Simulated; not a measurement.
**Nudged elastic band run: ClH$_{4}$Si**

input.yaml

```yaml
crystal:
  periodic: [false, false, false]
  atoms:
    - { symbol: H, position_ang: [-0.430055, 0.297799, 0.678903] }
    - { symbol: Si, position_ang: [0.536874, -0.340106, -0.248482] }
    - { symbol: Cl, position_ang: [-0.094102, -0.013379, -2.187224] }
    - { symbol: H, position_ang: [-2.490194, 1.600382, 1.848214] }
    - { symbol: H, position_ang: [1.884223, 0.258731, -0.082019] }
    - { symbol: H, position_ang: [0.593255, -1.803429, -0.009391] }
magnetization:
  spin_polarized: true
  initial_magnetization: 1
basis:
  gaussian: { orbitals: "6-31G*" }
hamiltonian:
  xc: pbe0
  dispersion: d4
neb:
  order_check: false
  images: 5
  f_tol: 0.05
  max_iterations: 60
  final_atoms:
    - { symbol: H, position_ang: [-1.61852613, 1.05478951, 1.43981178] }
    - { symbol: Si, position_ang: [0.81207178, -0.51381498, -0.37053976] }
    - { symbol: Cl, position_ang: [-0.02759119, -0.05449764, -2.20047275] }
    - { symbol: H, position_ang: [-2.21542422, 1.42879254, 1.67932583] }
    - { symbol: H, position_ang: [2.1770654, 0.08146553, -0.31255918] }
    - { symbol: H, position_ang: [0.87240535, -1.99673696, -0.23556492] }
  initial_path:
    images:
      - { positions_ang: [[-0.430055, 0.297799, 0.678903], [0.536874, -0.340106, -0.248482], [-0.094102, -0.013379, -2.187224], [-2.490194, 1.600382, 1.848214], [1.884223, 0.258731, -0.082019], [0.593255, -1.803429, -0.009391]] }
      - { positions_ang: [[-0.57407801, 0.38798595, 0.73159852], [0.51415735, -0.32493228, -0.22066226], [-0.14149834, 0.01806042, -2.13252134], [-2.19703088, 1.41269125, 1.6503308], [1.84464041, 0.28317577, -0.05110542], [0.55381046, -1.77698311, 0.02236071]] }
      - { positions_ang: [[-0.71810102, 0.4781729, 0.78429403], [0.49144071, -0.30975856, -0.19284252], [-0.18889468, 0.04949984, -2.07781869], [-1.90386775, 1.2250005, 1.4524476], [1.80505782, 0.30762054, -0.02019185], [0.51436592, -1.75053721, 0.05411242]] }
      - { positions_ang: [[-0.86212402, 0.56835985, 0.83698955], [0.46872406, -0.29458484, -0.16502277], [-0.23629103, 0.08093925, -2.02311603], [-1.61070463, 1.03730975, 1.25456441], [1.76547523, 0.3320653, 0.01072173], [0.47492138, -1.72409132, 0.08586413]] }
      - { positions_ang: [[-1.11425806, 0.73050307, 1.03793029], [0.5831733, -0.36766155, -0.23352844], [-0.16672441, 0.03579362, -2.08223494], [-1.81227782, 1.16780401, 1.39615155], [1.90267196, 0.24853205, -0.09703857], [0.60741604, -1.8149732, -0.02127889]] }
      - { positions_ang: [[-1.36639209, 0.89264629, 1.23887103], [0.69762254, -0.44073827, -0.3020341], [-0.0971578, -0.00935201, -2.14135384], [-2.01385102, 1.29829828, 1.53773869], [2.03986868, 0.16499879, -0.20479888], [0.7399107, -1.90585508, -0.1284219]] }
      - { positions_ang: [[-1.61852613, 1.05478951, 1.43981178], [0.81207178, -0.51381498, -0.37053976], [-0.02759119, -0.05449764, -2.20047275], [-2.21542422, 1.42879254, 1.67932583], [2.1770654, 0.08146553, -0.31255918], [0.87240535, -1.99673696, -0.23556492]] }
```

Command:

```bash
$ dft run input.yaml --threads 1 --pin off --max-ram 2048MiB --backend cpu --events-out ev --progress --plain --runs-dir out
```

Output, in part (warnings, iteration lines, the closing report on the highest movable image, with atoms numbered from 0):

```
NEB end point (image 0): max|allowed force component| = 1.333e-2 eV/Å (the criterion of neb.relax_end_points is 1.000e-2)
NEB end point (image 6): max|allowed force component| = 7.314e-3 eV/Å (the criterion of neb.relax_end_points is 1.000e-2)
NEB iter   1: max|band force component| = 2.391e0 eV/Å  barrier→ = 0.4340 eV  barrier← = 0.9773 eV  Δτ_max = 0.2000 Å  (175 SCF iters)
NEB iter   2: max|band force component| = 1.095e0 eV/Å  barrier→ = 0.1447 eV  barrier← = 0.6881 eV  Δτ_max = 0.1274 Å  (136 SCF iters)
NEB iter   3: max|band force component| = 4.995e-1 eV/Å  barrier→ = 0.0980 eV  barrier← = 0.6414 eV  CI = image 2  Δτ_max = 0.0952 Å  (122 SCF iters)
NEB iter   4: max|band force component| = 2.052e-1 eV/Å  barrier→ = 0.1209 eV  barrier← = 0.6642 eV  CI = image 2  Δτ_max = 0.1752 Å  (124 SCF iters)
NEB iter   5: max|band force component| = 2.672e-1 eV/Å  barrier→ = 0.1262 eV  barrier← = 0.6696 eV  CI = image 2  Δτ_max = 0.0852 Å  (123 SCF iters)
NEB iter   6: max|band force component| = 7.080e-2 eV/Å  barrier→ = 0.1272 eV  barrier← = 0.6705 eV  CI = image 2  Δτ_max = 0.1697 Å  (122 SCF iters)
NEB iter   7: max|band force component| = 6.447e-2 eV/Å  barrier→ = 0.1265 eV  barrier← = 0.6698 eV  CI = image 2  Δτ_max = 0.0868 Å  (123 SCF iters)
NEB iter   8: max|band force component| = 4.764e-2 eV/Å  barrier→ = 0.1260 eV  barrier← = 0.6693 eV  CI = image 2  Δτ_max = 0.0000 Å  (250 SCF iters)
Total energy: -20455.13993982 eV, -751.7125277965 hartree
Atom 0 at    -0.720699     0.472469     0.710733 Å, force     0.008109    -0.005097    -0.004816 eV/Å
Atom 1 at     0.364982    -0.232680    -0.171582 Å, force    -0.000982     0.000070    -0.006870 eV/Å
Atom 2 at    -0.138562     0.015032    -2.156015 Å, force    -0.001113     0.000561    -0.003697 eV/Å
Atom 3 at    -1.602043     1.043602     1.418276 Å, force    -0.004856     0.003404     0.006205 eV/Å
Atom 4 at     1.693641     0.387060     0.064835 Å, force     0.000147     0.002042     0.004685 eV/Å
Atom 5 at     0.402682    -1.685486     0.133753 Å, force    -0.001305    -0.000980     0.004491 eV/Å
Dipole moment:     0.152898    -0.085607     0.286596 e Å
```

It converged. A vibrational analysis at the climbing image gives one clearly imaginary mode, 876i cm⁻¹: a first-order saddle point.

Final band (atoms are numbered from 1 in the order of the input):

```tsv
image	path coordinate (Å)	energy (kcal/mol)	H1–Si2 (Å)	H1–H4 (Å)
0	0.00	0.0	1.48	2.70
1	0.64	0.5	1.48	2.02
2	1.27	2.9	1.57	1.27
3	1.79	-8.0	2.17	0.78
4	2.31	-11.4	2.62	0.75
5	2.84	-12.4	3.06	0.75
6	3.36	-12.5	3.41	0.74
```

Run time: 48 s on 1 thread of Intel(R) Xeon(R) 6975P-C (Granite Rapids) (shared host), peak memory 0.13 GiB.
